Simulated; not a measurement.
Input file for the program: R-CCSD(T)/aug-cc-pV(D+d)Z on CH3Cl (SMILES CCl) with ghost functions, monomers drawn apart or pushed together. Files ending in .json are basis or fitting sets from the Basis Set Exchange.

Input:
```yaml
crystal:
  periodic: [false, false, false]
  atoms:
    - {symbol: C, position_ang: [0.97991207, 0.48506851, -0.20187749]}
    - {symbol: Cl, position_ang: [1.16564603, -1.25024077, 0.23434280]}
    - {symbol: H, position_ang: [0.16697988, 0.56429505, -0.91666942]}
    - {symbol: H, position_ang: [0.75548025, 1.03590559, 0.70651581]}
    - {symbol: H, position_ang: [1.91430297, 0.82080869, -0.64034747]}
basis:
  gaussian:
    orbitals: aug-cc-pV_D+d_Z.json
    ghost_atoms:
      - {symbol: C, position_ang: [0.40875547, -0.12653756, 4.13280311]}
      - {symbol: O, position_ang: [0.25719458, 1.05411777, 3.96516379]}
      - {symbol: H, position_ang: [-0.43429773, -0.83924891, 4.08067617]}
      - {symbol: H, position_ang: [1.39851272, -0.56493686, 4.35551323]}
magnetization: {spin_polarized: false}
correlation: {method: ccsd_t, electrons: outside_noble_gas}
scf: {lower_state_search: off}
```

Output:

```
WARN dft: RAYON_NUM_THREADS=1 ignored (pool sized by the plan → 1); use --threads N
Functional definition: HF
these checks for a lower state are left out or cut short: stability, starts, cluster_reference, orbital_swaps, neighbouring_geometries, increment
integrals: 0.33 GiB planned
1212 factors; integrals over basis functions are off by at most 9.7e-4 eV
mean field: 0.31 GiB planned
mean field evaluation 1: about -13581.1729 eV, gradient 1.5e1 eV
mean field evaluation 2: about -13581.1733 eV, gradient 1.5e1 eV
mean field evaluation 4: about -13581.8491 eV, gradient 1.7e0 eV
mean field evaluation 8: about -13581.8586 eV, gradient 3.7e-5 eV
mean field -13581.85858687 eV, -499.1240969530 hartree, gradient 1.3e-6 eV, S^2 0.000000; 0 other end points of the search recorded, 0 dependent functions left out
6 core orbitals not correlated
reference -13581.85858687 eV, -499.1240969530 hartree; 7, 7 occupied and 133, 133 virtual orbitals, 1212 factors
second order -8.34077721 eV of doubles, -0.00000000 eV of singles
coupled cluster: 0.92 GiB planned
cycle   1  -8.94042129 eV  change   -6.0e-1 eV  update   5.8e-2
cycle   2  -9.16270026 eV  change   -2.2e-1 eV  update   1.7e-2
cycle   3  -9.19220087 eV  change   -3.0e-2 eV  update   5.7e-3
cycle   4  -9.19215049 eV  change    5.0e-5 eV  update   1.4e-3
cycle   5  -9.19212573 eV  change    2.5e-5 eV  update   3.7e-4
cycle   6  -9.19217183 eV  change   -4.6e-5 eV  update   1.2e-4
cycle   7  -9.19219815 eV  change   -2.6e-5 eV  update   3.6e-5
cycle   8  -9.19220913 eV  change   -1.1e-5 eV  update   1.1e-5
perturbative correction -0.27295808 eV, -0.0100310245 hartree
Total energy: -13591.32375408 eV, -499.4719354323 hartree
Checks for a lower state left out: stability, starts, cluster_reference, orbital_swaps, neighbouring_geometries, increment
```

The calculation finished and met its thresholds.

Cost: about 13 core-seconds (a rough figure).
